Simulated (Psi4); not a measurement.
# triplet C2HCl2F at 6 levels

Aim: a comparison of 6 runs (U-wB97X/6-31G*, UB3LYP/6-31G*, UBHLYP/6-31G*, UBLYP/6-31G*, UPBE/6-31G*, USVWN5/6-31G*) of triplet C2HCl2F. 

The results are computed with Psi4 1.11.

### Step 1. The molecule

C2HCl2F: 6 atoms, total charge 0, spin state triplet. As SMILES of the parent species, `FC=C(Cl)Cl`. Geometry: relaxed at PBE0-D4/def2-TZVP. That shape belongs to the parent species and isn't relaxed for this state.

Bond lengths: F1–C2 1.325 Å, C2–C3 1.326 Å, C3–Cl4 1.703 Å, C3–Cl5 1.711 Å, C2–H6 1.082 Å. Angles: F1–C2–C3 121.8°, C2–C3–Cl4 122.7°, C2–C3–Cl5 120.2°, Cl4–C3–Cl5 117.2°, F1–C2–H6 114.8°, C3–C2–H6 123.4°.

### Step 2. A single-point energy at U-wB97X/6-31G(d) (spherical functions) (run 1)

Input file c2hcl2f.in:

```
memory 2.2 GB

molecule molecule1 {
  0 3
  F      0.69893410    -2.74679251     1.92103889
  C      0.63337951    -0.34716159     1.20768617
  C     -0.47146777     0.36658797    -0.92589021
  Cl    -1.89482839    -1.71430285    -2.92733695
  Cl    -0.50948906     3.48709272    -1.77037102
  H      1.54350940     0.95459515     2.49485422
  units bohr
  symmetry c1
  no_reorient
  no_com
}

set basis 6-31G*
set reference uks
set puream true
set e_convergence 1e-09
set d_convergence 1e-08
set scf_type pk
set dft_radial_points 99
set dft_spherical_points 590
set maxiter 100

result, w = energy("wb97x", return_wfn=True)
print_variables()
```

Command:

```bash
$ psi4 c2hcl2f.in c2hcl2f.out -n 1
```

c2hcl2f.out:

```text
[...]
  Running in c1 symmetry.
[...]
  Nuclear repulsion =  265.257491659886568
[...]
  Multiplicity = 3
[...]
  Nalpha       = 29
  Nbeta        = 27
[...]
    Number of basis functions: 80
[...]
   @UKS iter   1: -1096.72290628803921    1.14476e-02   3.15994e-03 DIIS/ADIIS
[...]
   @UKS iter  14: -1096.76629102207130   -2.72848e-12   4.93716e-09 DIIS
[...]
   @S^2 Observed:                2.009104936E+00
[...]
    Orbital Energies [Eh]
    ---------------------
    Alpha Occupied:
       1A   -101.537246     2A   -101.532573     3A    -24.789918
       4A    -10.380402     5A    -10.351066     6A     -9.587664
       7A     -9.583062     8A     -7.349861     9A     -7.345322
      10A     -7.341056    11A     -7.339061    12A     -7.336495
      13A     -7.334356    14A     -1.375610    15A     -1.083331
      16A     -0.989724    17A     -0.907045    18A     -0.730342
      19A     -0.666175    20A     -0.642904    21A     -0.622677
      22A     -0.565718    23A     -0.549223    24A     -0.508996
      25A     -0.465766    26A     -0.461322    27A     -0.435597
      28A     -0.399858    29A     -0.207463
    Alpha Virtual:
[...]
  @UKS Final Energy: -1096.76629102207130
   => Energetics <=
    Nuclear Repulsion Energy =            265.2574916598865684
    One-Electron Energy =               -2040.3134751475909070
    Two-Electron Energy =                 736.9703145941546154
    DFT Exchange-Correlation Energy =     -58.6806221285215273
    Empirical Dispersion Energy =           0.0000000000000000
    VV10 Nonlocal Energy =                  0.0000000000000000
    Total Energy =                      -1096.7662910220713002
[...]
 Multipole Moments:
 ------------------------------------------------------------------------------------
     Multipole            Electronic (a.u.)      Nuclear  (a.u.)        Total (a.u.)
 ------------------------------------------------------------------------------------
 L = 1.  Multiply by 2.5417464519 to convert [e a0] to [Debye]
 Dipole X            :         32.2010007          -32.0680099            0.1329908
 Dipole Y            :         -6.1992943            6.4874486            0.2881543
 Dipole Z            :         58.5497307          -58.3860555            0.1636752
 Magnitude           :                                                    0.3570841
[...]
```

Run time: 18 s. Hardware: 1 thread of Intel Xeon Platinum 8488C (Sapphire Rapids), shared host; peak memory 0.95 GiB.

### Step 3. Energy and gradient at UB3LYP/6-31G(d) (spherical functions) (run 2)

Input file input.inp:

```
memory 2.2 GB

molecule {
  0 3
  F
  C 1 1.325206
  C 2 1.326354 1 121.79508
  Cl 3 1.703412 2 122.69012 1 0.00382
  Cl 3 1.710818 2 120.15842 1 -179.99565
  H 2 1.081868 1 114.77961 3 -179.99981
  symmetry c1
  no_reorient
  no_com
}

set {
  basis                6-31G*
  reference            uks
  puream               true
  e_convergence        1e-09
  d_convergence        1e-08
  scf_type             pk
  dft_radial_points    99
  dft_spherical_points 590
  maxiter              100
}

E, wfn = gradient('b3lyp', return_wfn=True)
oeprop(wfn, 'QUADRUPOLE', 'DIPOLE', 'MAYER_INDICES')
```

Command:

```bash
$ psi4 -i input.inp -o input.out -n 1
```

input.out:

```text
[...]
  Running in c1 symmetry.
[...]
  Nuclear repulsion =  265.257517914715777
[...]
  Multiplicity = 3
[...]
  Nalpha       = 29
  Nbeta        = 27
[...]
    Number of basis functions: 80
[...]
   @UKS iter   1: -1096.71310584742605    2.36888e-01   5.80582e-03 DIIS/ADIIS
[...]
   @UKS iter  13: -1096.83866349355390   -9.09495e-12   9.24255e-09 DIIS
[...]
   @S^2 Observed:                2.006921078E+00
[...]
  @UKS Final Energy: -1096.83866349355390
   => Energetics <=
    Nuclear Repulsion Energy =            265.2575179147157769
    One-Electron Energy =               -2040.4559546446316745
    Two-Electron Energy =                 741.4643636228298647
    DFT Exchange-Correlation Energy =     -63.1045903864675708
    Empirical Dispersion Energy =           0.0000000000000000
    VV10 Nonlocal Energy =                  0.0000000000000000
    Total Energy =                      -1096.8386634935538950
[...]
  -Total Gradient:
     Atom            X                  Y                   Z
    ------   -----------------  -----------------  -----------------
       1        0.000006054940     0.007925523496     0.015100375998
       2       -0.000004086982    -0.180777303637     0.077378161443
       3        0.000000888255     0.176401925356    -0.099731029197
       4       -0.000003384444     0.001617547021     0.004685004289
       5        0.000003771661    -0.005338437587     0.001229873300
       6       -0.000003253218     0.000169722564     0.001333549325
[...]
 Multipole Moments:
 ------------------------------------------------------------------------------------
     Multipole            Electronic (a.u.)      Nuclear  (a.u.)        Total (a.u.)
 ------------------------------------------------------------------------------------
 L = 1.  Multiply by 2.5417464519 to convert [e a0] to [Debye]
 Dipole X            :         -0.0000210            0.0000028           -0.0000182
 Dipole Y            :         -1.8109310            2.0353226            0.2243916
 Dipole Z            :         -0.3357810            0.5768738            0.2410928
 Magnitude           :                                                    0.3293590
 L = 2.  Multiply by 1.3450342976 to convert [e a0^2] to [Debye ang]
 Quadrupole XX       :        -30.6724701            0.0000013          -30.6724688
 Quadrupole XY       :          0.0093212           -0.0093929           -0.0000717
[...]
```

Run time: 20 s. Hardware: 1 thread of Intel Xeon Platinum 8488C (Sapphire Rapids), shared host; peak memory 0.91 GiB.

Runs 3 to 4 aren't shown in full; the table further down has their settings and results.

### Step 4. A single-point energy at UPBE/6-31G(d) (spherical functions) (run 5)

Input file c2hcl2f.in:

```
memory 2200 mb

molecule system {
  0 3
  F      0.369860    -1.453540     1.016570
  C      0.335170    -0.183710     0.639080
  C     -0.249490     0.193990    -0.489960
  Cl    -1.002700    -0.907170    -1.549080
  Cl    -0.269610     1.845290    -0.936840
  H      0.816790     0.505150     1.320220
  symmetry c1
  no_reorient
  no_com
}

set basis 6-31G*
set reference uks
set puream true
set e_convergence 1e-09
set d_convergence 1e-08
set scf_type pk
set dft_radial_points 99
set dft_spherical_points 590
set maxiter 100

E, wfn = energy("pbe", return_wfn=True)
oeprop(wfn, "DIPOLE", "WIBERG_LOWDIN_INDICES", "QUADRUPOLE")
```

Command:

```bash
$ psi4 -i c2hcl2f.in -o c2hcl2f.out -n 1
```

c2hcl2f.out:

```text
[...]
  Running in c1 symmetry.
[...]
  Nuclear repulsion =  265.257491662507050
[...]
  Multiplicity = 3
[...]
  Nalpha       = 29
  Nbeta        = 27
[...]
    Number of basis functions: 80
[...]
   @UKS iter   1: -1096.01955252153971    4.06474e-01   8.01532e-03 ADIIS/DIIS
[...]
   @UKS iter  15: -1096.24973337309052   -4.54747e-13   9.68626e-10 DIIS
[...]
   @S^2 Observed:                2.004899934E+00
[...]
    Orbital Energies [Eh]
    ---------------------
    Alpha Occupied:
       1A   -100.700170     2A   -100.695930     3A    -24.303690
       4A     -9.995045     5A     -9.969427     6A     -9.213911
       7A     -9.209748     8A     -7.038957     9A     -7.034844
      10A     -7.029559    11A     -7.027130    12A     -7.025385
      13A     -7.022891    14A     -1.145041    15A     -0.867370
      16A     -0.787433    17A     -0.700122    18A     -0.546062
      19A     -0.493035    20A     -0.475325    21A     -0.437577
      22A     -0.415948    23A     -0.376766    24A     -0.337997
      25A     -0.316816    26A     -0.311163    27A     -0.291156
      28A     -0.241645    29A     -0.064061
    Alpha Virtual:
[...]
  @UKS Final Energy: -1096.24973337309052
   => Energetics <=
    Nuclear Repulsion Energy =            265.2574916625070500
    One-Electron Energy =               -2040.3299636499136795
    Two-Electron Energy =                 756.4944255199345662
    DFT Exchange-Correlation Energy =     -77.6716869056185431
    Empirical Dispersion Energy =           0.0000000000000000
    VV10 Nonlocal Energy =                  0.0000000000000000
    Total Energy =                      -1096.2497333730905211
[...]
 Multipole Moments:
 ------------------------------------------------------------------------------------
     Multipole            Electronic (a.u.)      Nuclear  (a.u.)        Total (a.u.)
 ------------------------------------------------------------------------------------
 L = 1.  Multiply by 2.5417464519 to convert [e a0] to [Debye]
 Dipole X            :         32.1616436          -32.0680098            0.0936338
 Dipole Y            :         -6.2449530            6.4874487            0.2424957
 Dipole Z            :         58.4914069          -58.3860555            0.1053514
 Magnitude           :                                                    0.2804824
 L = 2.  Multiply by 1.3450342976 to convert [e a0^2] to [Debye ang]
 Quadrupole XX       :       -106.3396518           75.9689231          -30.3707287
 Quadrupole XY       :         -6.3185595            6.8571270            0.5385675
[...]
```

It took 17 s on 1 thread of Intel Xeon Platinum 8488C (Sapphire Rapids), shared host; peak memory 0.91 GiB.

### Step 5. Energy and forces at USVWN5/6-31G(d) (spherical functions) (run 6)

Input file run.py:

```python
import psi4

psi4.set_memory('2200 MB')
psi4.set_num_threads(1)
psi4.set_output_file('c2hcl2f.out', False)

m = psi4.geometry("""
0 3
F      0.369860    -1.453540     1.016570
C      0.335170    -0.183710     0.639080
C     -0.249490     0.193990    -0.489960
Cl    -1.002700    -0.907170    -1.549080
Cl    -0.269610     1.845290    -0.936840
H      0.816790     0.505150     1.320220
units angstrom
symmetry c1
""")

options = {'basis': '6-31G*', 'reference': 'uks', 'puream': True, 'e_convergence': 1e-09, 'd_convergence': 1e-08, 'scf_type': 'pk', 'dft_radial_points': 99, 'dft_spherical_points': 590, 'maxiter': 100}
psi4.set_options(options)

result, w = psi4.gradient("scf", dft_functional={"name": "SVWN5", "x_functionals": {"LDA_X": {}}, "c_functionals": {"LDA_C_VWN": {}}}, molecule=m, return_wfn=True)
psi4.oeprop(w, "QUADRUPOLE", "LOWDIN_CHARGES", "MULLIKEN_CHARGES")
print('gradient / Eh bohr^-1')
print(result.np.round(6))
print(f'energy = {w.energy():.10f} Eh')
for k, v in sorted(psi4.core.scalar_variables().items()):
    print(f'{k:45s} {v:18.10f}')
```

Command:

```bash
$ python run.py
```

c2hcl2f.out:

```text
[...]
  Running in c1 symmetry.
[...]
  Nuclear repulsion =  265.257491662507050
[...]
  Multiplicity = 3
[...]
  Nalpha       = 29
  Nbeta        = 27
[...]
    Number of basis functions: 80
[...]
   @UKS iter   1: -1092.25985000509718    4.59307e-01   8.44744e-03 ADIIS/DIIS
[...]
   @UKS iter  14: -1092.50948236293129   -6.82121e-13   3.82591e-09 DIIS
[...]
   @S^2 Observed:                2.003266559E+00
[...]
  @UKS Final Energy: -1092.50948236293129
   => Energetics <=
    Nuclear Repulsion Energy =            265.2574916625070500
    One-Electron Energy =               -2040.0220805570165794
    Two-Electron Energy =                 756.1314996004477962
    DFT Exchange-Correlation Energy =     -73.8763930688697030
    Empirical Dispersion Energy =           0.0000000000000000
    VV10 Nonlocal Energy =                  0.0000000000000000
    Total Energy =                      -1092.5094823629312941
[...]
  -Total Gradient:
     Atom            X                  Y                   Z
    ------   -----------------  -----------------  -----------------
       1        0.004399384312     0.006869611050     0.006096593788
       2       -0.081463439563     0.037274135443    -0.153505394525
       3        0.088245787207    -0.048601336808     0.168321717686
       4       -0.004636037255    -0.001992190455    -0.007719756469
       5       -0.002984270245     0.010887915977    -0.007983287703
       6       -0.003562936525    -0.004448134067    -0.005210089942
[...]
 Multipole Moments:
 ------------------------------------------------------------------------------------
     Multipole            Electronic (a.u.)      Nuclear  (a.u.)        Total (a.u.)
 ------------------------------------------------------------------------------------
 L = 1.  Multiply by 2.5417464519 to convert [e a0] to [Debye]
 Dipole X            :         -0.9266542            1.0074456            0.0807914
 Dipole Y            :         -0.8234062            1.0798372            0.2564310
 Dipole Z            :         -1.4355677            1.5147033            0.0791356
 Magnitude           :                                                    0.2802616
 L = 2.  Multiply by 1.3450342976 to convert [e a0^2] to [Debye ang]
 Quadrupole XX       :        -87.9520032           57.6235248          -30.3284784
 Quadrupole XY       :         -9.8798753           10.5915457            0.7116704
[...]
```

On the terminal:

```text
gradient / Eh bohr^-1
[[ 0.004399  0.00687   0.006097]
 [-0.081463  0.037274 -0.153505]
 [ 0.088246 -0.048601  0.168322]
 [-0.004636 -0.001992 -0.00772 ]
 [-0.002984  0.010888 -0.007983]
 [-0.003563 -0.004448 -0.00521 ]]
energy = -1092.5094823629 Eh
CURRENT ENERGY                                  -1092.5094823629
CURRENT REFERENCE ENERGY                        -1092.5094823629
DD SOLVATION ENERGY                                 0.0000000000
DFT FUNCTIONAL TOTAL ENERGY                     -1092.5094823629
DFT TOTAL ENERGY                                -1092.5094823629
DFT VV10 ENERGY                                     0.0000000000
DFT XC ENERGY                                     -73.8763930689
GRID ELECTRONS ALPHA                               29.0000000229
GRID ELECTRONS BETA                                27.0000000117
GRID ELECTRONS TOTAL                               56.0000000346
NUCLEAR REPULSION ENERGY                          265.2574916625
ONE-ELECTRON ENERGY                             -2040.0220805570
PCM POLARIZATION ENERGY                             0.0000000000
PE ENERGY                                           0.0000000000
SCF ITERATION ENERGY                            -1092.5094823629
SCF ITERATIONS                                     14.0000000000
SCF TOTAL ENERGY                                -1092.5094823629
TWO-ELECTRON ENERGY                               756.1314996004
XC GRID RADIAL POINTS                              99.0000000000
XC GRID SPHERICAL POINTS                          590.0000000000
XC GRID TOTAL POINTS                           324554.0000000000
```

Run time: 16 s. Hardware: 1 thread of Intel Xeon Platinum 8488C (Sapphire Rapids), shared host; peak memory 0.46 GiB.

### Step 6. All runs side by side

```tsv
run	level	task	energy (Eh)	dipole moment (D)	HOMO energy (eV)	⟨S²⟩	wall time
1	U-wB97X/6-31G* (spherical functions)	energy	-1096.766291	0.91	-5.65	2.009	18 s
2	UB3LYP/6-31G* (spherical functions)	gradient	-1096.838663	0.84	-2.94	2.007	20 s
3	UBHLYP/6-31G* (spherical functions)	energy	-1096.734458	1.01	-4.65	2.012	15 s
4	UBLYP/6-31G* (spherical functions)	energy	-1096.762781	0.70	-1.53	2.005	16 s
5	UPBE/6-31G* (spherical functions)	energy	-1096.249733	0.71	-1.74	2.005	17 s
6	USVWN5/6-31G* (spherical functions)	gradient	-1092.509482	0.71	-1.67	2.003	16 s
```

### Step 7. Summary of results

```
                                 quantity           value
                      run 6: total energy  -1092.50948 Eh
                     run 6: dipole moment          0.71 D
run 6: HOMO energy (highest over α and β)        -1.67 eV
                              run 6: ⟨S²⟩           2.003
          run 6: largest force on an atom     10.087 eV/Å
```

**Reading.** The dipole moment (its size) runs from 0.70 D (UBLYP/6-31G*) to 1.01 D (UBHLYP/6-31G*). Totals of different functionals can't be ranked against each other. All runs together took 1.7 min, the longest 20 s.
